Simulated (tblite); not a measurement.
# C3H6N (SMILES [H]/N=C/C[CH2]) at GFN1-xTB

What is the vertical ionisation energy of C3H6N at GFN1-xTB? 

The calculation is run with tblite 0.8.0.

13 further runs of the same task are left out: 13 set aside as unsound or not needed.

## 1. The system as given

The species is C3H6N (10 atoms), meant as a doublet with charge 0. As SMILES, `[H]/N=C/C[CH2]`. Geometry: relaxed at GFN2-xTB.

Bond lengths: C1–C2 1.472 Å, C2–C3 1.493 Å, C3–N4 1.254 Å, C1–H5 1.072 Å, C1–H6 1.072 Å, C2–H7 1.102 Å, C2–H8 1.099 Å, C3–H9 1.100 Å, N4–H10 1.018 Å. Some angles: C1–C2–C3 113.5°, C2–C3–N4 120.2°, C1–C2–H7 109.8°, C1–C2–H8 111.6°, C3–C2–H7 107.5°, C3–C2–H8 108.7°, C2–C1–H5 121.3°, C2–C1–H6 119.8°, C2–C3–H9 114.7°, N4–C3–H9 125.1°.

## 2. Energy and forces at GFN1-xTB

geom.xyz reads:

```xyz
10

C     -0.556380     1.464260     0.052890
C     -0.414810     0.072050     0.510940
C      0.620840    -0.699290    -0.238630
N      0.393200    -1.879000    -0.596440
H      0.020000     1.841050    -0.768280
H     -1.264110     2.112940     0.529830
H     -0.133390     0.056890     1.576630
H     -1.368020    -0.471970     0.455240
H      1.554830    -0.149960    -0.428770
H      1.147840    -2.346980    -1.093400
```

script.py reads:

```python
import json
import numpy as np
from ase.io import read
from tblite.ase import TBLite
from ase.units import Hartree
from ase.units import Debye

mol = read("geom.xyz")
start = mol.get_positions()

mol.calc = TBLite(
    method="GFN1-xTB",
    multiplicity=2,
    accuracy=0.1,
    spin_polarization=1.0,
    verbosity=0,
)
print(f"E: {mol.get_potential_energy() / Hartree:.6f} Eh")
print(f"Dipole: {np.linalg.norm(mol.get_dipole_moment()) / Debye:.4f} D")
for a, q in zip(mol, mol.get_charges()):
    print(f"{a.symbol}{a.index + 1} {q:+.4f}")
print("Forces (eV/angstrom):")
for a, F in zip(mol, mol.get_forces()):
    print(f"{a.symbol:<2} {F[0]:11.6f} {F[1]:11.6f} {F[2]:11.6f}")
json.dump(dict(energy=mol.get_potential_energy(), forces=mol.get_forces().tolist(), dipole=mol.get_dipole_moment().tolist(), charges=mol.get_charges().tolist(),
               symbols=mol.get_chemical_symbols(), start=start.tolist(), final=mol.positions.tolist()), open("results.json", "w"))
```

Launch:

```bash
python script.py
```

The program printed:

```text
E: -12.665457 Eh
Dipole: 1.9756 D
C1 -0.1052
C2 -0.0412
C3 +0.1837
N4 -0.4184
H5 +0.0352
H6 +0.0369
H7 +0.0503
H8 +0.0520
H9 +0.0069
H10 +0.1998
Forces (eV/angstrom):
C    -0.036548    0.184640   -0.070554
C    -0.110136   -0.354936    0.304826
C     0.296346    0.345782   -0.048461
N    -0.326776   -0.400005   -0.013653
H     0.120678    0.084279   -0.171056
H    -0.144632    0.142727    0.096736
H    -0.008215    0.027256    0.016411
H    -0.061360    0.020201   -0.000760
H     0.063401   -0.098441   -0.044887
H     0.207243    0.048497   -0.068602
```

It took 0.76 s on 1 thread of Intel Xeon at 2.70GHz, shared host; peak memory 0.091 GiB.

## 3. The singlet cation

script.py reads:

```python
# GFN1-xTB energy and gradient with ASE
import json
import numpy as np
from ase import Atoms
from ase.units import Bohr
from tblite.ase import TBLite
from ase.units import kJ, mol as mol_
from ase.units import Debye

molecule = Atoms(["C", "C", "C", "N", "H", "H", "H", "H", "H", "H"], positions=Bohr * np.array([
    [-1.051406, 2.767050, 0.099948],
    [-0.783877, 0.136155, 0.965537],
    [1.173218, -1.321467, -0.450945],
    [0.743040, -3.550795, -1.127108],
    [0.037795, 3.479080, -1.451839],
    [-2.388822, 3.992878, 1.001234],
    [-0.252071, 0.107507, 2.979399],
    [-2.585183, -0.891894, 0.860279],
    [2.938203, -0.283383, -0.810258],
    [2.169103, -4.435149, -2.066227],
]))
start = molecule.get_positions()

molecule.calc = TBLite(method="GFN1-xTB", charge=1, accuracy=0.1, spin_polarization=1.0)
print(f"Energy: {molecule.get_potential_energy() / (kJ / mol_):.6f} kJ/mol")
print(f"Dipole: {np.linalg.norm(molecule.get_dipole_moment()) / Debye:.4f} D")
print("Charges:", np.round(molecule.get_charges(), 4))
print("Forces (eV/angstrom):")
for a, F in zip(molecule, molecule.get_forces()):
    print(f"{a.symbol:<2} {F[0]:11.6f} {F[1]:11.6f} {F[2]:11.6f}")
json.dump(dict(energy=molecule.get_potential_energy(), forces=molecule.get_forces().tolist(), dipole=molecule.get_dipole_moment().tolist(), charges=molecule.get_charges().tolist(),
               symbols=molecule.get_chemical_symbols(), start=start.tolist(), final=molecule.positions.tolist()), open("results.json", "w"))
```

Launch:

```bash
python script.py
```

The program printed:

```text
------------------------------------------------------------
  cycle        total energy    energy error   density error
------------------------------------------------------------
      1     -12.04491653139  -1.2223261E+01   3.9411063E-01
      2     -11.37947706506   6.6543947E-01   4.4276226E-01
      3     -12.05763302087  -6.7815596E-01   2.1674946E-01
      4     -12.11178489175  -5.4151871E-02   9.1734045E-02
      5     -12.13724375220  -2.5458860E-02   5.7036917E-02
      6     -12.14803590147  -1.0792149E-02   3.5502185E-02
      7     -11.43828066528   7.0975524E-01   3.2569574E-01
      8     -12.14584622522  -7.0756556E-01   4.0087301E-02
      9     -12.00908789266   1.3675833E-01   1.3878983E-01
     10     -12.14261909189  -1.3353120E-01   4.6564793E-02
     11     -12.14654144225  -3.9223504E-03   3.8232740E-02
     12     -12.15094622879  -4.4047865E-03   2.8099781E-02
     13     -12.15066137199   2.8485679E-04   2.8791920E-02
     14     -12.15710657287  -6.4452009E-03   6.5328764E-04
     15     -12.15591928940   1.1872835E-03   1.2198828E-02
     16     -12.15623348535  -3.1419595E-04   1.0423391E-02
     17     -12.15528991527   9.4357008E-04   1.5060232E-02
     18     -12.15581686149  -5.2694622E-04   1.2686626E-02
     19     -12.15613163232  -3.1477083E-04   1.1028341E-02
     20     -12.15654248286  -4.1085054E-04   8.3840484E-03
     21     -12.15671146930  -1.6898645E-04   7.0218976E-03
     22     -12.15692700812  -2.1553882E-04   4.7330753E-03
     23     -12.15699339457  -6.6386451E-05   3.7652618E-03
     24     -12.15706865715  -7.5262579E-05   2.1877191E-03
     25     -12.15708514878  -1.6491635E-05   1.6571157E-03
     26     -12.15710191315  -1.6764362E-05   8.0848941E-04
     27     -12.15710463440  -2.7212524E-06   5.6355687E-04
     28     -12.15710707994  -2.4455443E-06   1.1068652E-04
     29     -12.15710699954   8.0406677E-08   1.4997165E-04
     30     -12.15710717919  -1.7965726E-07   2.5254119E-06
     31     -12.15710717898   2.1609559E-10   5.6657730E-06
     32     -12.15710717922  -2.4211033E-10   1.4738168E-06
------------------------------------------------------------

 total:                                   0.021 sec
Energy: -31918.480507 kJ/mol
Dipole: 2.8202 D
Charges: [ 0.1831 -0.0458  0.1842 -0.2729  0.1292  0.1355  0.1755  0.1663  0.0703
  0.2746]
Forces (eV/angstrom):
C    -0.048459   -1.913607    0.836478
C     0.133248    1.346652   -0.840583
C     0.516816   -0.162149   -0.284697
N     0.033146    0.390703    0.323448
H     0.281152    0.214713   -0.233585
H    -0.336565    0.277382    0.094563
H    -0.197357    0.079757    0.055344
H    -0.361050    0.130828    0.265819
H     0.007766   -0.142897   -0.022157
H    -0.028696   -0.221381   -0.194628
```

It took 0.29 s on 1 thread of Intel Xeon at 2.70GHz, shared host.

## 4. Results

At GFN1-xTB:

```
                                          quantity         value
                       doublet C3H6N: total energy  -12.66546 Eh
                      doublet C3H6N: dipole moment        1.98 D
           doublet C3H6N: largest force on an atom    0.517 eV/Å
                      singlet cation: total energy  -12.15711 Eh
          singlet cation: largest force on an atom    2.089 eV/Å
vertical ionisation energy (to the singlet cation)     13.833 eV
```

What this shows: The vertical ionisation energy comes to 13.83 eV (1335 kJ/mol). The largest force (doublet C3H6N) is 0.52 eV/Å: the shape isn't a stationary point for this species at this level. Only the singlet of the ionised species was computed; a triplet could lie lower. No empirical shift is applied, and without it xTB methods put this difference several eV too high. Mulliken charges (doublet C3H6N) run from -0.42 on N4 to +0.20 on H10. Mulliken charges (singlet cation) run from -0.27 on N4 to +0.27 on H10.
